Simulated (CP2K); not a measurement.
**MNDO run of SiHSF (SMILES F[Si]S)**

Aim: the energy change on altering one bond length of SiHSF at MNDO, from 2 runs. 

The results are computed with CP2K 2026.2.

3 further runs of the same task are left out: 1 that didn't finish, 2 set aside as unsound or not needed.

**1. The system as given**

SiHSF has 4 atoms, charge 0, and is taken as a singlet. SMILES: `F[Si]S`. Geometry: relaxed at GFN2-xTB.

Bond lengths: F1–Si2 1.636 Å, Si2–S3 2.168 Å, S3–H4 1.328 Å. Angles: F1–Si2–S3 96.6°, Si2–S3–H4 97.2°.

**2. Energy and gradient at MNDO**

File job.py:

```python
import numpy as np
from ase import Atoms
from ase.calculators.cp2k import CP2K

atoms = Atoms(['F', 'Si', 'S', 'H'],
              positions=[(-1.142600, -0.026640, 1.045350),
                         (0.076170, 1.034950, 0.792090),
                         (0.960960, 0.002960, -0.897340),
                         (0.105460, -1.011270, -0.940110)])
atoms.set_cell([12.1, 12.0, 12.0])
atoms.center()
cp2k_input = """
&FORCE_EVAL
   METHOD Quickstep
   &DFT
      &QS
         METHOD MNDO
         EPS_DEFAULT 1.0E-10
         &SE
            &COULOMB
               CUTOFF [angstrom] 50
               RC_RANGE [angstrom] 0
            &END COULOMB
            &EXCHANGE
               CUTOFF [angstrom] 50
               RC_RANGE [angstrom] 0
            &END EXCHANGE
         &END SE
      &END QS
      ! no periodic images
      &POISSON
         PERIODIC NONE
         POISSON_SOLVER ANALYTIC
      &END POISSON
      ! self-consistent field
      &SCF
         SCF_GUESS ATOMIC
         EPS_SCF 1.0E-06
         MAX_SCF 150
         &DIAGONALIZATION
            ALGORITHM STANDARD
         &END DIAGONALIZATION
         &MIXING
            METHOD DIRECT_P_MIXING
            ALPHA 0.4
         &END MIXING
      &END SCF
      ! extra output
      &PRINT
         &MOMENTS
            PERIODIC F
            REFERENCE COM
            MAX_MOMENT 1
         &END MOMENTS
         &MO ON
            ENERGIES T
            OCCUPATION_NUMBERS T
            NDIGITS 6
            &EACH
               QS_SCF 0
            &END EACH
            ADD_LAST NUMERIC
         &END MO
         &HIRSHFELD OFF
         &END HIRSHFELD
      &END PRINT
   &END DFT
   ! structure
   &SUBSYS
   &END SUBSYS
&END FORCE_EVAL
"""
cp2k = CP2K(command="cp2k.psmp -s", label="molecule", inp=cp2k_input, basis_set=None, basis_set_file=None, potential_file=None, pseudo_potential=None, xc=None, cutoff=None, max_scf=None, charge=None, uks=False,
            force_eval_method=None, print_level="LOW", poisson_solver=None, stress_tensor=False)
atoms.calc = cp2k
e = atoms.get_potential_energy()
f = atoms.get_forces()
print(f"energy = {e:.6f} eV")
print("forces (eV/angstrom):")
for s, v in zip(atoms.get_chemical_symbols(), f):
    print(f"{s:2s} {v[0]:10.5f} {v[1]:10.5f} {v[2]:10.5f}")
```

Started as:

```sh
OMP_NUM_THREADS=1 python job.py
```

Output:

```text
energy = -810.338282 eV
forces (eV/angstrom):
F     1.84948    1.93897   -0.11007
Si   -1.38799   -2.38018   -0.69124
S    -1.39153   -0.09372    1.22812
H     0.93004    0.53493   -0.42681
```

molecule.out:

```text
CP2K| version string:                                       CP2K version 2026.2
 CP2K| Input file name                                              molecule.inp

 GLOBAL| Basis set file name                                           BASIS_SET
 GLOBAL| Potential file name                                           POTENTIAL
 GLOBAL| Coordinate file name                                      __STD_INPUT__
 GLOBAL| Method name                                                        CP2K
 GLOBAL| Project name                                                   molecule
 GLOBAL| Run type                                                   ENERGY_FORCE
 GLOBAL| FFT library                                                       FFTW3
 GLOBAL| Diagonalization library                                       ScaLAPACK
 GLOBAL| Global print level                                                  LOW
 GLOBAL| Total number of message passing processes                             1
 GLOBAL| Number of threads for this process                                    1
 GLOBAL| CPU model name                                                  UNKNOWN

 GENERATE|  Preliminary Number of Bonds generated:                             0
 GENERATE|  Achieved consistency in connectivity generation.

[... 3 lines left out ...]
 *** WARNING in qs_kind_types.F:2264 :: Information provided in the input ***
[... 5 lines left out ...]
 *** WARNING in qs_kind_types.F:2264 :: Information provided in the input ***
[... 75 lines left out ...]
  *** SCF run converged in    18 steps ***
[... 9 lines left out ...]
  Heat of formation [kcal/mol]:                               -51.61636372897470
[... 13 lines left out ...]
 SE_DIPOLE| Moment [a.u.]           0.46127201      -0.62475935      -0.95474382
[... 1 line left out ...]
 SE_DIPOLE| Derivative [a.u.]       0.00000000       0.00000000       0.00000000
[... 27 lines left out ...]
 -------------------------------------------------------------------------------
```

Run time: 0.93 s. Hardware: 1 thread of Arm Neoverse V1, shared host.

**3. The distorted shape, same level**

File cp2k_ase.py:

```python
import numpy as np
from ase import Atoms
from ase.calculators.cp2k import CP2K

atoms = Atoms(['F', 'Si', 'S', 'H'],
              positions=[(-1.231096, 0.076579, 1.214326),
                         (-0.012326, 1.138169, 0.961066),
                         (0.960960, 0.002960, -0.897340),
                         (0.105460, -1.011270, -0.940110)])
atoms.set_cell([12.2, 12.1, 12.2])
atoms.center()
inp = """
&FORCE_EVAL
  METHOD QS
  &DFT
    &QS
      METHOD MNDO
      EPS_DEFAULT 1.0E-10
      &SE
        &COULOMB
          CUTOFF [angstrom] 50
          RC_RANGE [angstrom] 0
        &END COULOMB
        &EXCHANGE
          CUTOFF [angstrom] 50
          RC_RANGE [angstrom] 0
        &END EXCHANGE
      &END SE
    &END QS
    &POISSON
      PERIODIC NONE
      POISSON_SOLVER ANALYTIC
    &END POISSON
    &SCF
      SCF_GUESS ATOMIC
      EPS_SCF 1.0E-06
      MAX_SCF 150
      &DIAGONALIZATION
        ALGORITHM STANDARD
      &END DIAGONALIZATION
      &MIXING
        METHOD DIRECT_P_MIXING
        ALPHA 0.4
      &END MIXING
    &END SCF
    &PRINT
      &MOMENTS
        PERIODIC F
        REFERENCE COM
        MAX_MOMENT 1
      &END MOMENTS
      &MO ON
        ENERGIES T
        OCCUPATION_NUMBERS T
        NDIGITS 6
        &EACH
          QS_SCF 0
        &END EACH
        ADD_LAST NUMERIC
      &END MO
      &HIRSHFELD OFF
      &END HIRSHFELD
    &END PRINT
  &END DFT
  &SUBSYS
  &END SUBSYS
&END FORCE_EVAL
"""
calculator = CP2K(command="cp2k.psmp -s", label="mol", inp=inp, basis_set=None, basis_set_file=None, potential_file=None, pseudo_potential=None, xc=None, cutoff=None, max_scf=None, charge=None, uks=False,
            force_eval_method=None, print_level="LOW", poisson_solver=None, stress_tensor=False)
atoms.calc = calculator
e = atoms.get_potential_energy()
f = atoms.get_forces()
print(f"energy = {e:.6f} eV")
print("forces (eV/angstrom):")
for s, v in zip(atoms.get_chemical_symbols(), f):
    print(f"{s:2s} {v[0]:10.5f} {v[1]:10.5f} {v[2]:10.5f}")
```

Started as:

```sh
OMP_NUM_THREADS=1 python cp2k_ase.py
```

Output:

```text
energy = -809.923062 eV
forces (eV/angstrom):
F     2.21194    2.04322   -0.36208
Si   -1.09095   -3.15828   -1.61838
S    -2.01497    0.44016    2.25675
H     0.89398    0.67490   -0.27629
```

mol.out:

```text
CP2K| version string:                                       CP2K version 2026.2
 CP2K| Input file name                                                   mol.inp

 GLOBAL| Basis set file name                                           BASIS_SET
 GLOBAL| Potential file name                                           POTENTIAL
 GLOBAL| Coordinate file name                                      __STD_INPUT__
 GLOBAL| Method name                                                        CP2K
 GLOBAL| Project name                                                        mol
 GLOBAL| Run type                                                   ENERGY_FORCE
 GLOBAL| FFT library                                                       FFTW3
 GLOBAL| Diagonalization library                                       ScaLAPACK
 GLOBAL| Global print level                                                  LOW
 GLOBAL| Total number of message passing processes                             1
 GLOBAL| Number of threads for this process                                    1
 GLOBAL| CPU model name                                                  UNKNOWN

 GENERATE|  Preliminary Number of Bonds generated:                             0
 GENERATE|  Achieved consistency in connectivity generation.

[... 3 lines left out ...]
 *** WARNING in qs_kind_types.F:2264 :: Information provided in the input ***
[... 5 lines left out ...]
 *** WARNING in qs_kind_types.F:2264 :: Information provided in the input ***
[... 74 lines left out ...]
  *** SCF run converged in    17 steps ***
[... 9 lines left out ...]
  Heat of formation [kcal/mol]:                               -42.04118118450488
[... 13 lines left out ...]
 SE_DIPOLE| Moment [a.u.]           0.64337674      -0.89723778      -1.35251072
[... 1 line left out ...]
 SE_DIPOLE| Derivative [a.u.]       0.00000000       0.00000000       0.00000000
[... 27 lines left out ...]
 -------------------------------------------------------------------------------
```

Run time: 0.91 s. Hardware: 1 thread of Arm Neoverse V1, shared host.

**4. Results**

Level: MNDO.

| quantity | value |
| --- | --- |
| first shape: total energy | -29.77939 Eh |
| first shape: dipole moment | 3.13 D |
| first shape: HOMO energy | -9.06 eV |
| first shape: heat of formation | -51.6 kcal/mol |
| distorted shape: total energy | -29.76413 Eh |
| distorted shape: dipole moment | 4.44 D |
| distorted shape: HOMO energy | -8.73 eV |
| distorted shape: heat of formation | -42.0 kcal/mol |
| energy change with the Si2–S3 bond stretched from 2.168 to 2.385 Å | 0.415 eV |

What this shows: With the Si2–S3 bond stretched from 2.168 to 2.385 Å the energy rises by 0.42 eV (40.1 kJ/mol). The first shape isn't relaxed at this level, so the change isn't measured from a minimum.
